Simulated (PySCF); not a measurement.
# BCl2 (SMILES Cl[B]Cl) at U-wB97X-V/STO-6G

Aim: the vertical doublet–quartet gap of BCl2 at U-wB97X-V/STO-6G, from 2 runs. The job is set up through a Python script.

The calculation is run with PySCF 2.14.0.

14 further runs of the same task are left out: 2 that didn't finish, 12 set aside as unsound or not needed.

### 1 Starting point

BCl2 has 3 atoms, charge 0, and is taken as a doublet. As SMILES, `Cl[B]Cl`. The shape is that of a PBE0-D4/def2-TZVP optimisation.

Bond lengths: Cl1–B2 1.720 Å, B2–Cl3 1.720 Å. Angles: Cl1–B2–Cl3 125.4°.

### 2 A single-point energy at U-wB97X-V/STO-6G

File run.py:

```python
from pyscf import gto, dft

system = gto.Mole()
system.atom = [
    ('Cl', (0.371500, -1.525600, 0.030000)),
    ('B', (-0.463900, -0.050300, -0.256900)),
    ('Cl', (0.081500, 1.511100, 0.213700)),
]
system.basis = 'sto-6g'
system.max_memory = 1860
system.charge = 0
system.spin = 1
system.verbose = 3
system.build()

calc0 = dft.UKS(system, xc='wb97x-v')
calc0.grids.level = 5
calc0.nlcgrids.level = 1
calc0.conv_tol = 1e-10
calc0.kernel()
if not calc0.converged:
    calc0 = calc0.newton().run(calc0.mo_coeff, calc0.mo_occ)

e_final = calc0.e_tot
print('E(%s) = %.9f' % ('WB97X-V', e_final))
```

On the command line:

```bash
$ OMP_NUM_THREADS=1 python run.py
```

The program printed:

```text
WARN: HOMO -0.0888809768493217 >= LUMO -0.0888809768493207

converged SCF energy = -941.901651253479  <S^2> = 0.75185658  2S+1 = 2.0018557
E(WB97X-V) = -941.901651253
```

Wall time 26 s (1 thread of AMD EPYC 7R43 (Zen 3), shared host); peak memory 0.22 GiB.

### 3 The quartet, same level

File run.py:

```python
from pyscf import gto, dft

molecule = gto.M(
    atom='''
Cl     0.371500    -1.525600     0.030000
B     -0.463900    -0.050300    -0.256900
Cl     0.081500     1.511100     0.213700
''',
    spin=3,
    verbose=3,
    max_memory=1860,
    basis='sto-6g',
)

calc0 = dft.UKS(molecule)
calc0.xc = 'wb97x-v'
calc0.nlcgrids.level = 1
calc0.conv_tol = 1e-10
calc0.grids.level = 5
calc0.kernel()
if not calc0.converged:
    calc0 = calc0.newton().run(calc0.mo_coeff, calc0.mo_occ)

e_tot = calc0.e_tot
print('E = %.10f Eh' % e_tot)
```

On the command line:

```bash
$ OMP_NUM_THREADS=1 python run.py
```

The program printed:

```text
WARN: HOMO 0.0626620736654714 >= LUMO -0.454040635443509

WARN: HOMO -0.123848927951645 >= LUMO -0.186209891386119

WARN: HOMO -0.13500119437396 >= LUMO -0.176330223491708

WARN: HOMO -0.129936457261289 >= LUMO -0.177757596737146

WARN: HOMO -0.131275582033326 >= LUMO -0.177744656860685

WARN: HOMO -0.130857189540265 >= LUMO -0.177892174939839

WARN: HOMO -0.130808564966436 >= LUMO -0.177907878000647

WARN: HOMO -0.130807194437228 >= LUMO -0.177898432309179

WARN: HOMO -0.130806324041956 >= LUMO -0.177898907111847

WARN: HOMO -0.130806085403575 >= LUMO -0.177897671875384

WARN: HOMO -0.130806212115423 >= LUMO -0.177897714634163

converged SCF energy = -941.637109058917  <S^2> = 3.7517402  2S+1 = 4.00087
E = -941.6371090589 Eh
```

It took 26 s on 1 thread of AMD EPYC 7R43 (Zen 3), shared host; peak memory 0.22 GiB.

### 4 What came out

At U-wB97X-V/STO-6G:

| quantity | value |
| --- | --- |
| doublet: total energy | -941.90165 Eh |
| doublet: dipole moment | 0.67 D |
| doublet: HOMO energy (highest over α and β) | -7.18 eV |
| doublet: LUMO energy (lowest over α and β) | 2.75 eV |
| doublet: ⟨S²⟩ | 0.752 |
| quartet: total energy | -941.63711 Eh |
| quartet: dipole moment | 0.92 D |
| quartet: HOMO energy (highest over α and β) | -3.56 eV |
| quartet: ⟨S²⟩ | 3.752 |
| vertical energy of the quartet above the doublet | 7.199 eV |

In words: At this shape the quartet lies 7.20 eV (695 kJ/mol) above the doublet. In a minimal basis such a difference can be off by several eV, whatever the method.
